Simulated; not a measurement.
# Molecular dynamics of ClH4NSi

Input file:

```yaml
crystal:
  periodic: [false, false, false]
  atoms:
    - { symbol: Si, position_ang: [-0.136043, 0.140001, 0.355586] }
    - { symbol: H, position_ang: [0.936463, -0.133058, 1.557435] }
    - { symbol: "N", position_ang: [1.734226, -0.049993, 0.415387] }
    - { symbol: H, position_ang: [2.325811, -0.674085, -0.144453] }
    - { symbol: H, position_ang: [2.245627, 0.794533, 0.669215] }
    - { symbol: Cl, position_ang: [-0.654194, 1.623899, -1.065631] }
    - { symbol: H, position_ang: [-0.465587, -1.154596, -0.33984] }
basis:
  gaussian: { orbitals: cc-pVDZ }
hamiltonian:
  xc: pbe0
  dispersion: d4
md:
  timestep: 0.5
  n_steps: 200
  ensemble: nve
  temperature: 100.0
  initial_velocities: maxwell_boltzmann
  seed: 9210
```

Run as:

```bash
$ dft run input.yaml --threads 1 --pin off --max-ram 2048MiB --backend cpu --events-out ev --progress --plain --runs-dir out
```

It starts at the highest image of a converged band. Of that band: Neighbouring images differ by up to 1.7 eV, so the band resolves the path poorly. A vibrational analysis at the climbing image gives one clearly imaginary mode, 1510i cm⁻¹: a first-order saddle point.

Output, in part (step lines, the closing report, with atoms numbered from 0):

```
md step     0: t =     0.00 fs  T =   100.0 K  F+E_penalty+E_count = -21945.48427339 eV  E_kin = 0.064630 eV  conserved = -21945.41964339 eV  (25 SCF iters)
md step     1: t =     0.50 fs  T =    98.6 K  F+E_penalty+E_count = -21945.48335054 eV  E_kin = 0.063722 eV  conserved = -21945.41962844 eV  (24 SCF iters)
md step     2: t =     1.00 fs  T =    94.9 K  F+E_penalty+E_count = -21945.48090504 eV  E_kin = 0.061314 eV  conserved = -21945.41959148 eV  (22 SCF iters)
md step     3: t =     1.50 fs  T =    89.7 K  F+E_penalty+E_count = -21945.47751427 eV  E_kin = 0.057971 eV  conserved = -21945.41954349 eV  (24 SCF iters)
md step     4: t =     2.00 fs  T =    84.2 K  F+E_penalty+E_count = -21945.47393106 eV  E_kin = 0.054433 eV  conserved = -21945.41949789 eV  (24 SCF iters)
md step     5: t =     2.50 fs  T =    79.5 K  F+E_penalty+E_count = -21945.47087637 eV  E_kin = 0.051412 eV  conserved = -21945.41946444 eV  (24 SCF iters)
md step     6: t =     3.00 fs  T =    76.5 K  F+E_penalty+E_count = -21945.46888862 eV  E_kin = 0.049444 eV  conserved = -21945.41944478 eV  (24 SCF iters)
md step     7: t =     3.50 fs  T =    75.6 K  F+E_penalty+E_count = -21945.46829645 eV  E_kin = 0.048864 eV  conserved = -21945.41943213 eV  (24 SCF iters)
[... lines left out ...]
Total energy: -21946.01162513 eV, -806.5010516826 hartree
Atom 0 at    -0.687979     0.132687     0.454994 Å, force     0.703566    -0.493925     1.261331 eV/Å
Atom 1 at     2.526753    -0.720085     0.243520 Å, force     1.567870    -4.479355     1.169601 eV/Å
Atom 2 at     2.188192     0.153084     0.243918 Å, force    -3.116907     2.089162    -1.335936 eV/Å
Atom 3 at     2.640450     0.524300    -0.555369 Å, force     0.216674     1.446540    -0.861366 eV/Å
Atom 4 at     2.257879     0.688307     1.062058 Å, force     0.722955     0.706092     1.340420 eV/Å
Atom 5 at    -0.441770     1.537027    -1.040392 Å, force    -0.215329     0.543035    -1.084838 eV/Å
Atom 6 at    -0.783590    -1.222708    -0.282475 Å, force     0.121172     0.188453    -0.489212 eV/Å
Dipole moment:     0.662061    -0.214526     0.113580 e Å
```

The steps, from the saved trajectory:

| time (fs) | T (K) | potential energy less start (eV) | conserved less start (meV/atom) |
| --- | --- | --- | --- |
| 0.0 | 100 | 0.000 | 0.00 |
| 3.0 | 77 | 0.015 | 0.03 |
| 6.0 | 124 | -0.015 | 0.07 |
| 9.0 | 514 | -0.267 | 0.08 |
| 12.0 | 1019 | -0.594 | 0.00 |
| 15.0 | 1726 | -1.056 | -0.70 |
| 18.0 | 1321 | -0.787 | 0.22 |
| 21.0 | 2226 | -1.381 | -1.01 |
| 24.0 | 2075 | -1.281 | -0.70 |
| 27.0 | 1507 | -0.908 | 0.19 |
| 30.0 | 1782 | -1.091 | -0.53 |
| 33.0 | 1547 | -0.934 | 0.15 |
| 36.0 | 1259 | -0.749 | 0.04 |
| 39.0 | 1207 | -0.716 | -0.16 |
| 42.0 | 1104 | -0.644 | 0.72 |
| 45.0 | 1509 | -0.913 | -0.34 |
| 48.0 | 997 | -0.579 | 0.09 |
| 51.0 | 901 | -0.517 | 0.09 |
| 54.0 | 1329 | -0.799 | -0.68 |
| 57.0 | 738 | -0.411 | 0.19 |
| 60.0 | 1156 | -0.688 | -0.85 |
| 63.0 | 1307 | -0.786 | -0.86 |
| 66.0 | 846 | -0.482 | 0.10 |
| 69.0 | 1154 | -0.687 | -0.85 |
| 72.0 | 1035 | -0.608 | -0.50 |
| 75.0 | 1022 | -0.597 | -0.21 |
| 78.0 | 950 | -0.552 | -0.38 |
| 81.0 | 579 | -0.308 | 0.18 |
| 84.0 | 908 | -0.526 | -0.53 |
| 87.0 | 587 | -0.314 | 0.08 |
| 90.0 | 675 | -0.372 | -0.12 |
| 93.0 | 963 | -0.562 | -0.58 |
| 96.0 | 674 | -0.370 | 0.19 |
| 99.0 | 1095 | -0.648 | -0.71 |

All steps were run. The conserved energy stayed within 1.1 meV per atom of its start (net change -0.18 meV per atom), so the integration is sound. The kinetic energy rose, since the run started high on the potential surface and went downhill. It ends in pieces (ClHSi + H3N), so much of that is their flight and rotation, not heat. A run of 0.1 ps of so small a system gives no equilibrium averages. The orbitals stay closed-shell, which can raise the energy where a bond breaks towards radicals; this wasn't checked here.

Between its relaxed ends the band would form H2–N3 and break Si1–H2. These pairs go: H2–N3 1.40 → 0.94 Å, Si1–H2 1.63 → 3.33 Å. In the last frame they stand as after the step (other bonds may differ from the relaxed reactants and products). Also parted: Si1–N3 1.88 → 2.88 Å. It ends as ClHSi + H3N. Pairs count as bonded within 1.25 times the sum of covalent radii (0.12 Å more for H–H).

Last frame:

```xyz
7
Properties=species:S:1:pos:R:3
Si -0.688 0.133 0.455
H 2.527 -0.720 0.243
N 2.188 0.153 0.244
H 2.640 0.524 -0.555
H 2.258 0.688 1.062
Cl -0.442 1.537 -1.040
H -0.784 -1.223 -0.282
```

Run time: 7.8 min on 1 thread of Arm Neoverse V1, with other jobs on the host, peak memory 0.13 GiB.
